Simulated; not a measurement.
For 1T (CdI2-type) HfTe2, rVV10 (plane waves, PAW) gives:

- equilibrium lattice constant a: 4.012 Å
- lattice parameter c: 6.745 Å
- enthalpy of formation: -0.760 eV/atom

### Question
What does HSE06 (PAW) give for the same quantities?

### Answer

- lattice constant a: 3.998 Å (falls by 0.3 %)
- lattice parameter c: 7.157 Å (grows by 6.1 %)
- formation enthalpy: -1.010 eV/atom (moves by -0.250 eV/atom)

Changes are worked out from the printed values.

Unless a cell is named, each level is at its own relaxed cell (rVV10 31.34, HSE06 33.02 Å³/atom).

Levels without +SOC leave out spin–orbit coupling, which shifts energies and cells of such heavy elements.

Caveats: the cell comes from a level without a dispersion term, which matters for the spacing of layers, chains or molecules (HSE06); the relaxation could not lower the start's symmetry, so the cell can be a saddle point above a distorted one (rVV10, HSE06). The program's density-functional and Hartree–Fock values are scalar-relativistic unless marked +SOC, with PAW data made under PBE.
